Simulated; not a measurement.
Debugging vertical energies of changing the electron count of C₄H₅, SMILES C#CC[CH2] (the DFT code, driven from Python).

Script `c4h5.py`:
```python
# -*- coding: utf-8 -*-
"""Vertical ionisation energy of C4H5."""

import logging
import sys

import dft as az

logging.basicConfig(stream=sys.stdout, format="%(levelname)s:%(name)s:%(message)s")
log = logging.getLogger("dft_job")
log.setLevel(logging.INFO)


def total_energy(molecule, charge=0, unpaired=0):
    calc = (
        molecule.calculation()
        .basis(gaussian="def2-SVP")
        .correlation("mp2")
        .basis(500)
    )
    if charge:
        calc = calc.charge(charge)
    if unpaired:
        calc = calc.spin("collinear", total=unpaired)
    return calc.run().report["free_energy_ev"]

GEOMETRY = """
C     1.99810    0.23310   -0.34810
C     0.87190   -0.17460   -0.21060
C    -0.49800   -0.67180   -0.04360
C    -1.42790    0.45510    0.38090
H     2.98670    0.59120   -0.46880
H    -0.50670   -1.46830    0.72920
H    -0.85180   -1.09990   -1.00460
H    -1.46010    1.25340   -0.39150
H    -1.11210    0.88190    1.35710
"""

c4h5 = az.Crystal.molecule()
for line in GEOMETRY.strip().splitlines():
    symbol, *xyz = line.split()
    c4h5 = c4h5.atom(symbol, [float(v) for v in xyz])

# total-energy differences at one geometry
parent = total_energy(c4h5, 0, 1)
cation = total_energy(c4h5, 1, 0)
log.info(f"E(N)   = {parent:.5f} eV")
log.info(f"E(N-1) = {cation:.5f} eV  (0 unpaired)")
log.info(f"vertical ionisation energy {cation - parent:.3f} eV")
other = total_energy(c4h5, 1, 2)
log.info(f"to the state with 2 unpaired electrons: {other - parent:.3f} eV")
```

```console
$ python c4h5.py
Traceback (most recent call last):
  File "c4h5.py", line 45, in <module>
    parent = total_energy(c4h5, 0, 1)
  File "c4h5.py", line 25, in total_energy
    return calc.run().report["free_energy_ev"]
           ~~~~~~~~^^
  ...
dft.RefusalError: invalid value for `basis.gaussian`: such a run doesn't read basis.ecutwfc; remove what it names
```
(Library frames cut from the traceback.)

Find the fault and give the corrected script.

The fault: a plane-wave cutoff beside a Gaussian basis. The change:

```diff
--- before
+++ after
@@ -18,3 +18,2 @@
         .correlation("mp2")
-        .basis(500)
     )
```

With that change:

```console
$ python c4h5.py
INFO:dft_job:E(N)   = -4208.23799 eV
INFO:dft_job:E(N-1) = -4198.81434 eV  (0 unpaired)
INFO:dft_job:vertical ionisation energy 9.424 eV
INFO:dft_job:to the state with 2 unpaired electrons: 10.600 eV
```

Reading the output:
- Total energies depend on the basis set; only differences at equal settings carry meaning.
- The geometry is a force-field or estimated start, not a minimum of this method, and the basis set is short of its limit. All parts are taken at fixed geometry, without zero-point energy. At an unrelaxed start these energies can be a whole eV from those at the minimum, and a small affinity can change sign.
- The species is open-shell (spin multiplicity 2).
- Only the spin states typed were run; another state of an ion can lie lower, by up to an eV or two.
- It ran for 5.9 s on 1 thread of Arm Neoverse V2, on a shared host, peak memory 0.21 GiB.
